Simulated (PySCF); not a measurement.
PySCF input (B3PW91/6-31G* (5d)):

```python
from pyscf import gto, dft

mol = gto.M(
    atom='''
    C    -0.00546700   -0.33997900    0.73796600
    N     0.02394900    0.91170200   -0.00302400
    C    -0.01251700   -0.34468200   -0.73569500
    H    -0.92089600   -0.54042700    1.28685000
    H    -0.93314900   -0.54860100   -1.27450500
    H     0.90328300   -0.58837300    1.27827700
    H     0.89102900   -0.59654700   -1.28307900
    ''',
    basis='6-31g*',
    charge=0,
    spin=1,
    verbose=4,
)

mf = dft.UKS(mol, xc='b3pw91')
mf.grids.level = 3
mf.conv_tol = 1e-9
mf.max_cycle = 100
mf.max_memory = 1500
mf.kernel()
if not mf.converged:
    mf = mf.newton()
    mf.kernel(mf.make_rdm1())
mo, _, stable, _ = mf.stability(return_status=True)
if not stable:
    mf.kernel(mf.make_rdm1(mo, mf.mo_occ))
    stable = mf.stability(return_status=True)[2]
mf.dip_moment()
```

From the output:

```
  HOMO = -0.266200979472  LUMO = -0.0812012519375  gap/eV = 5.03410
cycle= 5 E= -133.217459027711  delta_E= -2.54e-05  |g|= 0.00612  |ddm|= 0.0114
  alpha nocc = 12  HOMO = -0.268038226053065  LUMO = 0.11702579951901
  beta  nocc = 11  HOMO = -0.270916406008139  LUMO = -0.0821114776814653
  HOMO = -0.268038226053  LUMO = -0.0821114776815  gap/eV = 5.05932
cycle= 6 E= -133.217477931062  delta_E= -1.89e-05  |g|= 0.000819  |ddm|= 0.00626
  alpha nocc = 12  HOMO = -0.267958431900427  LUMO = 0.116963094886655
  beta  nocc = 11  HOMO = -0.270835490219389  LUMO = -0.081933994033935
  HOMO = -0.2679584319  LUMO = -0.0819339940339  gap/eV = 5.06198
cycle= 7 E= -133.217478727452  delta_E= -7.96e-07  |g|= 0.000203  |ddm|= 0.00166
  alpha nocc = 12  HOMO = -0.267970712239771  LUMO = 0.116986992502006
  beta  nocc = 11  HOMO = -0.27083836110894  LUMO = -0.0819407060723996
  HOMO = -0.26797071224  LUMO = -0.0819407060724  gap/eV = 5.06213
cycle= 8 E= -133.217478787781  delta_E= -6.03e-08  |g|= 3.29e-05  |ddm|= 0.000536
  alpha nocc = 12  HOMO = -0.267972627235718  LUMO = 0.116982855522794
  beta  nocc = 11  HOMO = -0.270841804473509  LUMO = -0.0819455317285156
  HOMO = -0.267972627236  LUMO = -0.0819455317285  gap/eV = 5.06206
cycle= 9 E= -133.217478789601  delta_E= -1.82e-09  |g|= 4.75e-06  |ddm|= 0.000115
  alpha nocc = 12  HOMO = -0.267972165461257  LUMO = 0.116982570458695
  beta  nocc = 11  HOMO = -0.270841508064413  LUMO = -0.0819452867616812
  HOMO = -0.267972165461  LUMO = -0.0819452867617  gap/eV = 5.06205
cycle= 10 E= -133.217478789628  delta_E= -2.77e-11  |g|= 1.22e-06  |ddm|= 1.26e-05
  alpha nocc = 12  HOMO = -0.267972169595028  LUMO = 0.116982725511857
  beta  nocc = 11  HOMO = -0.270841560531215  LUMO = -0.0819452250816539
  HOMO = -0.267972169595  LUMO = -0.0819452250817  gap/eV = 5.06205
Extra cycle  E= -133.21747878963  delta_E= -1.82e-12  |g|= 5.49e-07  |ddm|= 2.24e-06
converged SCF energy = -133.21747878963  <S^2> = 0.75392381  2S+1 = 2.00392
uhf_internal: lowest eigs of H = [0.19602836 0.31189248 0.49537037]
<class 'pyscf.dft.uks.UKS'> wavefunction is stable in the internal stability analysis
Dipole moment(X, Y, Z, Debye): -0.05257, -2.00097,  0.00664
```

The geometry given is a B3LYP-D3(BJ)/def2-TZVP minimum.
